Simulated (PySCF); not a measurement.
Isomers of C3H2ClF.

All values: B3LYP/def2-SVPD (PySCF) at PBE0-D3(BJ)/def2-SVP geometries, gas phase, one conformer each. Core orbitals are frozen in the response; Δα² is half the sum of the squared differences of the principal polarisabilities.

(1) Rank by HOMO energy, highest first.
A. `C=C=C(F)Cl`
B. `FC1=C(Cl)C1`
C. `FC1=C[C@H]1Cl`
D. `C#C[C@H](F)Cl`

(2) Rank by HOMO–LUMO gap, lowest first.
A. `F[C@@H]1C=C1Cl`
B. `Cl[C@@H](F)C#C`
C. `C(=C)=C(Cl)F`
D. `FC1(Cl)C=C1`

(3) Rank by dipole moment, highest first.
A. `C1(F)[C@@H](C=1)Cl`
B. `C1C(Cl)(C=1)F`
C. `FC1=C(Cl)C1`
D. `C#C[C@H](F)Cl`

Answers

(1) B (-7.06 eV), A (-7.25 eV), C (-8.03 eV), D (-8.42 eV).

(2) C (5.77 eV), D (6.84 eV), A (7.14 eV), B (7.42 eV).

(3) B (3.08 D), A (2.40 D), D (2.08 D), C (0.83 D).

All values together:

```
        SMILES  μ (D)  HOMO (eV)  LUMO (eV)  α (Å³)  Δα (Å³)  ΔSCF removal energy (eV)
   FC1=C(Cl)C1   0.83      -7.06      -0.13    7.37     3.83                      9.51
   FC1(Cl)C=C1   3.08      -8.06      -1.22    7.09     2.11                     10.60
 C#C[C@H](F)Cl   2.08      -8.42      -1.00    7.56     4.05                     10.90
 FC1=C[C@H]1Cl   2.40      -8.03      -0.63    7.28     2.57                     10.47
    C=C=C(F)Cl   2.04      -7.25      -1.48    8.26     6.77                      9.61
F[C@@H]1C=C1Cl   2.03      -8.02      -0.88    7.29     3.57                     10.46
```

**Question.** By how much does the ΔSCF value exceed −ε(HOMO) over the species that have both?

**Answer.** By 2.36 to 2.54 eV, 2.45 eV on average, over 6 species.

Timing: 6 timed runs behind this (TDDFT B3LYP/def2-SVPD; inputs of 7 atoms) took 9.8 to 56 s of wall time each (median 38 s), on one thread (processor not recorded).
